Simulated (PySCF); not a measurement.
# PBE0/STO-3G run of CPO− (SMILES [O-]C#P)

Aim: the vertical singlet–triplet gap of CPO− at PBE0/STO-3G, from 2 runs. The job is set up through a Python script.

Program for the calculation: PySCF 2.14.0.

7 further runs of the same task are left out: 7 set aside as unsound or not needed.

## Step 1: The structure to begin with

CPO− has 3 atoms, charge -1, and is taken as a singlet. As SMILES, `[O-]C#P`. Geometry: relaxed at GFN2-xTB.

Bond lengths: O1–C2 1.191 Å, C2–P3 1.580 Å. Angles: O1–C2–P3 179.9°.

## Step 2: A single-point energy at PBE0/STO-3G

The input, job.py:

```python
# [O-]C#P
from pyscf import gto, dft

mol = gto.M(
    atom='''
O      1.468771     1.753023     1.000213
C      0.144583     0.171209     0.098568
P     -1.613354    -1.924214    -1.098781
''',
    charge=-1,
    basis='sto-3g',
    spin=0,
    max_memory=1860,
    unit='bohr',
    verbose=3,
)

myscf = dft.RKS(mol, xc='pbe0')
myscf.grids.level = 5
myscf.conv_tol = 1e-10
myscf.kernel()
if not myscf.converged:
    myscf = myscf.newton().run(myscf.mo_coeff, myscf.mo_occ)

energy = myscf.e_tot
print(f'total energy: {energy:.8f} hartree')
```

The run is started by

```bash
$ OMP_NUM_THREADS=1 python job.py
```

The program printed:

```text
converged SCF energy = -448.891968468632
total energy: -448.89196847 hartree
```

It took 2.5 s on 1 thread of Intel Xeon Platinum 8375C at 2.90GHz (Ice Lake), shared host; peak memory 0.19 GiB.

## Step 3: The triplet

The input, calc.py:

```python
from pyscf import gto, dft

mol = gto.M(
    atom='''
O      1.468771     1.753023     1.000213
C      0.144583     0.171209     0.098568
P     -1.613354    -1.924214    -1.098781
''',
    basis='sto-3g',
    charge=-1,
    max_memory=1860,
    verbose=3,
    unit='bohr',
    spin=2,
)

mf = dft.UKS(mol, xc='pbe0')
mf.conv_tol = 1e-10
mf.grids.level = 5
mf.kernel()
if not mf.converged:
    mf = mf.newton().run(mf.mo_coeff, mf.mo_occ)

etot = mf.e_tot
print('E(%s) = %.9f' % ('PBE0', etot))
```

The run is started by

```bash
$ OMP_NUM_THREADS=1 python calc.py
```

The program printed:

```text
WARN: HOMO 0.0483181016336825 >= LUMO -0.196003697166287

WARN: HOMO 0.453999289420852 >= LUMO 0.341078016800192

WARN: HOMO 0.403581941299275 >= LUMO 0.350512772513971

WARN: HOMO 0.397896996882229 >= LUMO 0.355138875133083

WARN: HOMO 0.400561175242927 >= LUMO 0.354966224706334

WARN: HOMO 0.400585620367887 >= LUMO 0.355318055837876

WARN: HOMO 0.400652055654761 >= LUMO 0.355287966625266

WARN: HOMO 0.400632140639674 >= LUMO 0.355303423493246

WARN: HOMO 0.4006260786333 >= LUMO 0.355297965142661

WARN: HOMO 0.400625301430454 >= LUMO 0.355298384572139

WARN: HOMO 0.400625179975789 >= LUMO 0.355297927797554

WARN: HOMO 0.400625235949664 >= LUMO 0.355297918592009

converged SCF energy = -448.731473724428  <S^2> = 2.0013105  2S+1 = 3.0008736
E(PBE0) = -448.731473724
```

Wall time 5.1 s (1 thread of Intel Xeon Platinum 8375C at 2.90GHz (Ice Lake), shared host); peak memory 0.2 GiB.

## Step 4: Outcome

Level: PBE0/STO-3G.

| quantity | value |
| --- | --- |
| singlet: total energy | -448.89197 Eh |
| singlet: HOMO energy | 6.36 eV |
| singlet: LUMO energy | 13.92 eV |
| singlet: HOMO–LUMO gap (to an unbound level, set by the basis) | 7.56 eV |
| triplet: total energy | -448.73147 Eh |
| triplet: HOMO energy (highest over α and β) | 10.90 eV |
| triplet: ⟨S²⟩ | 2.001 |
| vertical energy of the triplet above the singlet | 4.367 eV |

In words: At this shape the triplet lies 4.37 eV (421 kJ/mol) above the singlet. For an anion a state so high probably lies above electron detachment. In a minimal basis such a difference can be off by several eV, whatever the method. The HOMO (singlet) lies at positive energy, 6.36 eV; only total energies tell whether the electron is bound. The HOMO (triplet) lies at positive energy, 10.90 eV; only total energies tell whether the electron is bound.
